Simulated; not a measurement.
**Structure relaxation of HfH₂**

Level of theory: DFT PBE, scalar-relativistic, plane waves, PAW. Cutoff 420 eV, Γ-centred k mesh, Gaussian smearing, no spin polarisation in the final step.

The start puts HfH₂ on the cadmium chloride structure type (R-3m, No. 166), with Hf in place of Cd, H in place of Cl, at a guessed volume.

```xyz
3
Lattice="1.3692 0.7905 4.1353 -1.3692 0.7905 4.1353 0.0000 -1.5810 4.1353" Properties=species:S:1:pos:R:3 pbc="T T T"
Hf    0.0000    0.0000    0.0000
H     0.0000    0.0000    9.3044
H     0.0000    0.0000    3.1015
```

Cell and atoms relax at zero pressure; the relaxation can't lower the symmetry of the start. After a coarse first stage the cell is made exact in the group found at 0.06 Å.

The zero of energy is the elements' standard structures at the same level (H₂ as a molecule); no fitted shifts are applied.

Question: Describe the relaxed structure.

Answer: It keeps R-3m (No. 166), but not the shape of the type it started on. Conventional cell: a = 3.274 Å, c = 8.543 Å. Hf has 8 H at 2.04–2.09 Å; H has 4 Hf at 2.04–2.09 Å and 6 H at 2.31–2.43 Å.

Space group R-3m:H (No. 166). a = 3.274 Å, b = 3.274 Å, c = 8.543 Å, α = 90.00°, β = 90.00°, γ = 120.00°
```csv
atom,site,symmetry,x,y,z
Hf,3a,-3m,0.0000,0.0000,0.0000
H,6c,3m,0.0000,0.0000,0.7558
```

Question: What are its volume, energy, density and gap?

Answer: The volume per atom is 8.81 Å³ and the density is 11.34 g/cm³. The energy over the elements is -0.46 eV/atom and the gap on the 18×18×18 mesh is 0 eV (a metal).

The final run used a 18×18×18 mesh on its 3-atom cell and 0.10 eV smearing. The k mesh leaves about 4 meV/atom of noise in metals. Spin–orbit coupling is left out. A structure relaxed within its symmetry needn't be a true minimum.

Cost: 3 runs of about 1.8 core-minutes in all, on Arm Neoverse V2 (shared hosts).